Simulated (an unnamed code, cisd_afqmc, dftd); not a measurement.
System: NO, charge 0, doublet. NO (SMILES [N]=O, doublet).
B3LYP-D3(BJ)/def2-TZVP minimum from the unnamed code:
```xyz
2

N      0.0000     0.0000    -0.6106
O      0.0000     0.0000     0.5343
```
Charge 0, spin multiplicity 2.

Property: enthalpy of formation at 298 K (by atomisation, with harmonic B3LYP-D3(BJ) thermal terms and the atoms' measured values of the G2/97 table; no spin-orbit terms), in kcal/mol. UHF or UKS for unpaired electrons; spin-orbit terms are left out. Correlated methods leave the cores frozen. Rows without X2C or -DK are non-relativistic. The Monte Carlo rows (phaseless AFQMC, CISD trial, step 0.005/hartree) carry one-sigma bars that omit the constraint's bias. Outlying blocks are dropped, and bars are widened where a walk drifts. Over all cases where full CI ran beside it in this data, AFQMC minus full CI had a median of +0.1 mEh and passed +0.4 mEh in a tenth of the cases. CBS(X,Y): correlation extrapolated as X^-3, Hartree-Fock from the larger set (Q,5: extrapolated as (X+1)exp(-9√X)). A bracket is a step between two methods taken in the basis named. Functionals run without relativity, which enters their misses. Double hybrids freeze cores in their MP2 part. '+ core + X2C': CCSD(T) terms for core correlation (cc-pwCVTZ) and scalar relativity (cc-pVTZ-DK). The UHF reference of NO ([N]=O, doublet) is spin-contaminated (<S^2> up to 0.04 over the pure value in the sets run).

Measured: 21.8 kcal/mol, 91.1 kJ/mol (Active Thermochemical Tables 1.112 (ions: stationary electron), as tabulated in the package chemicals); atomic spin-orbit terms, which the calculations lack, would raise the computed values.

```
level                                                                                                               program  enthalpy of formation at 298 K (kcal/mol)  error against that value
------------------------------------------------------------------------------------------------------  -------------------  -----------------------------------------  ------------------------
PBE-D4/def2-TZVPD                                                                                           unnamed + dftd4                                        2.4                     -19.4
B3LYP/def2-TZVPD                                                                                                    unnamed                                       19.5                      -2.3
B2GP-PLYP-D3(BJ)/def2-TZVPD                                                                                 unnamed + dftd3                                       24.4                       2.6
CCSD/cc-pVDZ                                                                                                        unnamed                                       49.1                      27.3
CCSD/CBS(cc-pVTZ,cc-pVQZ)                                                                                           unnamed                                       32.1                      10.3
CCSD(T)/cc-pVDZ                                                                                                     unnamed                                       43.1                      21.3
CCSD(T)/CBS(cc-pVTZ,cc-pVQZ) + core + X2C                                                                           unnamed                                       22.8                       1.0
AFQMC/CISD/cc-pVTZ                                                                                               cisd_afqmc                                 31.2 ± 0.2                       9.4
CCSD(T)/CBS(cc-pVQZ,cc-pV5Z) + [AFQMC/CISD - CCSD(T)]/cc-pVQZ + core + X2C                             unnamed + cisd_afqmc                                 22.3 ± 0.4                       0.5
CCSD(T)/CBS(cc-pVQZ,cc-pV5Z) + [CCSDT(Q) - CCSD(T)]/cc-pVQZ + [CCSDTQ - CCSDT(Q)]/cc-pVDZ + core + X2C              unnamed                                       21.9                       0.1
```
